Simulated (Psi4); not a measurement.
# MP2/6-31G(d) (spherical functions) run of C4H10S (1-butanethiol)

Aim: the vertical singlet–triplet gap of C4H10S (1-butanethiol) at MP2/6-31G* (spherical functions), from 2 runs. 

Program for the calculation: Psi4 1.11.

2 further runs of the same task are left out: 2 set aside as unsound or not needed.

### Step 1. Starting point

C4H10S: 15 atoms, total charge 0, spin state singlet. As SMILES, `CCCCS`. Geometry: relaxed at PBE0-D4/def2-TZVP. This is one conformer, not always the lowest.

Bond lengths: C1–C2 1.519 Å, C2–C3 1.521 Å, C3–C4 1.516 Å, C4–S5 1.811 Å, C1–H6 1.093 Å, C1–H7 1.092 Å, C1–H8 1.093 Å, C2–H9 1.096 Å, C2–H10 1.096 Å, C3–H11 1.096 Å, C3–H12 1.095 Å, C4–H13 1.094 Å, C4–H14 1.093 Å, S5–H15 1.343 Å. Some angles: C1–C2–C3 112.7°, C2–C3–C4 112.6°, C3–C4–S5 114.4°, C1–C2–H9 109.7°, C1–C2–H10 109.7°, C3–C2–H9 109.4°, C3–C2–H10 109.2°, C2–C1–H6 111.1°, C2–C1–H7 111.5°, C2–C1–H8 111.1°.

### Step 2. A single-point energy at MP2/6-31G(d) (spherical functions)

The input, calc.py:

```python
import psi4

psi4.set_memory(1600000000)
psi4.set_num_threads(1)
psi4.core.set_output_file('c4h10s.out', False)

molecule = psi4.geometry("""
0 1
C     -2.177500     0.034500     0.146000
C     -0.850100     0.015500    -0.592000
C      0.344200     0.092700     0.347100
C      1.667600     0.064700    -0.391700
S      3.123200     0.226900     0.673800
H     -2.257200    -0.810900     0.834800
H     -3.021300    -0.019300    -0.545300
H     -2.287200     0.949500     0.734500
H     -0.777800    -0.895400    -1.197500
H     -0.808900     0.852900    -1.298100
H      0.307500    -0.744500     1.054000
H      0.289500     1.004100     0.951200
H      1.740500     0.912500    -1.078900
H      1.763200    -0.840700    -0.995600
H      2.922200    -0.893000     1.387000
symmetry c1
""")

psi4.set_options({
    'reference': 'rhf',
    'puream': True,
    'e_convergence': 1e-09,
    'd_convergence': 1e-08,
    'scf_type': 'pk',
    'num_frozen_docc': 9,
    'mp2_type': 'conv',
})

result, w = psi4.energy("mp2/6-31G*", molecule=molecule, return_wfn=True)
print(f'mp2/6-31G* energy: {result:.10f} Eh')
```

Command:

```
python calc.py
```

c4h10s.out:

```text
[...]
  Running in c1 symmetry.
[...]
  Nuclear repulsion =  223.871496066331815
[...]
  Multiplicity = 1
[...]
  Nalpha       = 25
  Nbeta        = 25
[...]
    Number of basis functions: 94
[...]
   @RHF iter   1:  -554.68629357355917   -5.81604e-01   4.20734e-03 ADIIS/DIIS
[...]
   @RHF iter  11:  -554.80285773340768   -1.39835e-11   9.86340e-09 DIIS
[...]
    Orbital Energies [Eh]
    ---------------------
    Doubly Occupied:
       1A    -91.927894     2A    -11.256213     3A    -11.225604
       4A    -11.223305     5A    -11.214210     6A     -8.945475
       7A     -6.627784     8A     -6.626102     9A     -6.623882
      10A     -1.099092    11A     -1.030063    12A     -0.935008
      13A     -0.836784    14A     -0.801071    15A     -0.660806
      16A     -0.602808    17A     -0.598812    18A     -0.568772
      19A     -0.527893    20A     -0.517837    21A     -0.500066
      22A     -0.482392    23A     -0.472678    24A     -0.438043
      25A     -0.351899
[...]
  @RHF Final Energy:  -554.80285773340768
   => Energetics <=
    Nuclear Repulsion Energy =            223.8714960663318152
    One-Electron Energy =               -1205.1597169319029490
    Two-Electron Energy =                 426.4853631321633998
    Total Energy =                       -554.8028577334077909
[...]
 Multipole Moments:
 ------------------------------------------------------------------------------------
     Multipole            Electronic (a.u.)      Nuclear  (a.u.)        Total (a.u.)
 ------------------------------------------------------------------------------------
 L = 1.  Multiply by 2.5417464519 to convert [e a0] to [Debye]
 Dipole X            :         10.1759159          -10.8419884           -0.6660725
 Dipole Y            :          1.0857340           -1.4146676           -0.3289336
 Dipole Z            :          1.5512331           -1.7447163           -0.1934832
 Magnitude           :                                                    0.7676494
[...]
	SCS-MP2 Total Energy (a.u.)        :  -555.44204138557075
	SOS-MP2 Total Energy (a.u.)        :  -555.39187204887526
	SCSN-MP2 Total Energy (a.u.)       :  -555.06775183115985
[...]
	SOS-PI-MP2 Total Energy (a.u.)     :  -555.49004110145324
[...]
	MP2 Total Energy (a.u.)            :  -555.44421100638374
[...]
```

On the terminal:

```text
mp2/6-31G* energy: -555.4442110064 Eh
```

It took 5.1 s on 1 thread of AMD EPYC 9R45 (Zen 5), shared host; peak memory 0.52 GiB.

### Step 3. The triplet at the same level

The input, input.dat:

```
memory 1.6 GB

molecule {
  0 3
  C     -2.177500     0.034500     0.146000
  C     -0.850100     0.015500    -0.592000
  C      0.344200     0.092700     0.347100
  C      1.667600     0.064700    -0.391700
  S      3.123200     0.226900     0.673800
  H     -2.257200    -0.810900     0.834800
  H     -3.021300    -0.019300    -0.545300
  H     -2.287200     0.949500     0.734500
  H     -0.777800    -0.895400    -1.197500
  H     -0.808900     0.852900    -1.298100
  H      0.307500    -0.744500     1.054000
  H      0.289500     1.004100     0.951200
  H      1.740500     0.912500    -1.078900
  H      1.763200    -0.840700    -0.995600
  H      2.922200    -0.893000     1.387000
  symmetry c1
}

set basis 6-31G*
set reference uhf
set puream true
set e_convergence 1e-09
set d_convergence 1e-08
set scf_type pk
set num_frozen_docc 9
set mp2_type conv
set maxiter 200

E, wfn = energy("mp2", return_wfn=True)
print_variables()
```

Command:

```
psi4 input.dat output.dat -n 1
```

output.dat:

```text
[...]
  Running in c1 symmetry.
[...]
  Nuclear repulsion =  223.871496066331815
[...]
  Multiplicity = 3
[...]
  Nalpha       = 26
  Nbeta        = 24
[...]
    Number of basis functions: 94
[...]
   @UHF iter   1:  -554.44786909367326   -3.43180e-01   4.62139e-03 ADIIS/DIIS
[...]
   @UHF iter  22:  -554.60732095425863   -7.61702e-12   5.30425e-09 DIIS
[...]
   @S^2 Observed:                2.017619544E+00
[...]
    Orbital Energies [Eh]
    ---------------------
    Alpha Occupied:
       1A    -92.000625     2A    -11.242677     3A    -11.231703
       4A    -11.226017     5A    -11.214961     6A     -9.010892
       7A     -6.706990     8A     -6.693227     9A     -6.684994
      10A     -1.120758    11A     -1.058026    12A     -0.963316
      13A     -0.856692    14A     -0.806634    15A     -0.670444
      16A     -0.623868    17A     -0.608342    18A     -0.585790
      19A     -0.548808    20A     -0.539093    21A     -0.512556
      22A     -0.490597    23A     -0.475192    24A     -0.474428
      25A     -0.449502    26A     -0.134045
    Alpha Virtual:
[...]
  @UHF Final Energy:  -554.60732095425863
   => Energetics <=
    Nuclear Repulsion Energy =            223.8714960663318152
    One-Electron Energy =               -1204.1193394702436308
    Two-Electron Energy =                 425.6405224496531332
    Total Energy =                       -554.6073209542587392
  UHF NO Occupations:
  HONO-2 :   24  A 1.9934790
  HONO-1 :   25  A 1.0000000
[...]
 Multipole Moments:
 ------------------------------------------------------------------------------------
     Multipole            Electronic (a.u.)      Nuclear  (a.u.)        Total (a.u.)
 ------------------------------------------------------------------------------------
 L = 1.  Multiply by 2.5417464519 to convert [e a0] to [Debye]
 Dipole X            :         10.1791867          -10.8419884           -0.6628017
 Dipole Y            :          1.2450945           -1.4146676           -0.1695730
 Dipole Z            :          1.4197571           -1.7447163           -0.3249592
 Magnitude           :                                                    0.7574032
[...]
	SCS-MP2 Total Energy (a.u.)        :  -555.23006817558564
	SOS-MP2 Total Energy (a.u.)        :  -555.18053050940000
	SCSN-MP2 Total Energy (a.u.)       :  -554.86887983171903
[...]
	SOS-PI-MP2 Total Energy (a.u.)     :  -555.27606543525690
[...]
	MP2 Total Energy (a.u.)            :  -555.23360858210015
[...]
```

Run time: 6.3 s. Hardware: 1 thread of AMD EPYC 9R45 (Zen 5), shared host; peak memory 0.53 GiB.

### Step 4. Summary of results

Level: MP2/6-31G* (spherical functions), 9 core orbitals frozen.

```
                                                           quantity          value
                                              singlet: total energy  -555.44421 Eh
                       singlet: HOMO energy (Hartree–Fock orbitals)       -9.58 eV
                       singlet: LUMO energy (Hartree–Fock orbitals)        4.82 eV
                     singlet: HOMO–LUMO gap (Hartree–Fock orbitals)       14.40 eV
               singlet: correlation energy (9 core orbitals frozen)     -641.4 mEh
                                              triplet: total energy  -555.23361 Eh
triplet: HOMO energy (Hartree–Fock orbitals) (highest over α and β)       -3.65 eV
 triplet: LUMO energy (Hartree–Fock orbitals) (lowest over α and β)        0.22 eV
               triplet: correlation energy (9 core orbitals frozen)     -626.3 mEh
                         triplet: ⟨S²⟩ of the reference determinant          2.018
                   vertical energy of the triplet above the singlet       5.731 eV
```

In words: At this shape the triplet lies 5.73 eV (553 kJ/mol) above the singlet.
